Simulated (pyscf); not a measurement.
## Four-centre exchange: HO–Hf(OH)(OH)–Cl + hydrogen (H₂) -> water (H₂O) + HO–HfH(OH)–Cl

Gas phase, singlet surface, charge 0. Bonds broken: O1–Hf2, H9–H10. Bonds formed: O1–H9, Hf2–H10. Structures and frequencies: ωB97X-D3(BJ)/def2-SVP in PySCF.

Transition state (Å):

```xyz
10

O      0.5472    -0.0206     2.0073
Hf    -0.4982    -0.0837     0.1147
O     -1.3327    -1.7658     0.5315
O     -1.6087     1.4598     0.2976
Cl    -0.2594    -0.3133    -2.2481
H      0.6762    -0.7989     2.5638
H     -1.9273    -2.5077     0.4223
H     -2.3124     2.1066     0.2719
H      1.3494     0.0831     1.1087
H      1.5281     0.1959     0.0777
```

One imaginary mode, 1090i cm⁻¹; descent along it reached the two sides named, in the forms told below.

```
bond     change  reactant side (Å)  saddle  product side
-------  ------  -----------------  ------  ------------
O1–Hf2   breaks              1.921   2.163         2.346
H9–H10   breaks              0.761   1.052         2.435
O1–H9     forms                3.3   1.209         0.967
Hf2–H10   forms                3.2   2.046         1.866
```

Electronic energies relative to the separated reactants (kJ/mol):

| level | barrier | reaction energy | reverse barrier |
|---|---|---|---|
| ωB97X-D3(BJ)/def2-TZVP | 128.7 | +153.6 | -24.9 |
| PBE/def2-TZVP | 114.6 | +146.2 | -31.5 |
| r²SCAN/def2-TZVP | 121.0 | +158.1 | -37.1 |
| B3LYP-D3(BJ)/def2-TZVP | 131.5 | +151.8 | -20.3 |
| PBE0-D3(BJ)/def2-TZVP | 117.7 | +144.7 | -27.0 |
| M06-2X/def2-TZVP | 136.1 | +156.8 | -20.7 |
| ωB97M-D3(BJ)/def2-TZVP | 132.2 | +146.7 | -14.4 |
| HF/def2-TZVP | 180.5 | +137.7 | 42.8 |

With ωB97M-D3(BJ)/def2-TZVP energies and thermal terms (ideal gas, 1 atm, RRHO with modes under 100 cm⁻¹ raised to 100, one conformer, R ln 2 for chiral ones without a mode under 150 cm⁻¹), in kJ/mol:

```json
[
 {"T (K)": "298", "ΔH‡": "136.0", "ΔG‡": "171.1", "ΔH": "+157.2", "ΔG": "+148.7"},
 {"T (K)": "600", "ΔH‡": "131.4", "ΔG‡": "208.8", "ΔH": "+151.4", "ΔG": "+142.5"},
 {"T (K)": "900", "ΔH‡": "130.1", "ΔG‡": "247.8", "ΔH": "+147.4", "ΔG": "+139.0"},
 {"T (K)": "1200", "ΔH‡": "130.6", "ΔG‡": "287.1", "ΔH": "+144.5", "ΔG": "+136.6"}
]
```

On the product side the descent ends in an adduct with a Hf–O contact, 70.5 kJ/mol under the separated species and 45.7 kJ/mol under the saddle at ωB97X-D3(BJ)/def2-TZVP. At ωB97X-D3(BJ)/def2-TZVP, PBE, r²SCAN, B3LYP-D3(BJ), PBE0-D3(BJ), M06-2X, ωB97M-D3(BJ) the saddle lies under the separated products, which points to a path from their complex (located at ωB97X-D3(BJ) alone), and parting the products costs more than the saddle. What is counted as broken (Hf–O) persists as a longer contact in the product adduct; parting that adduct is a step of its own. At the saddle there is also a short H–Hf contact that neither side keeps. This is the saddle that the search found; another between the same sides may lie lower. Elements past Kr carry the def2 core potentials, without spin-orbit coupling.
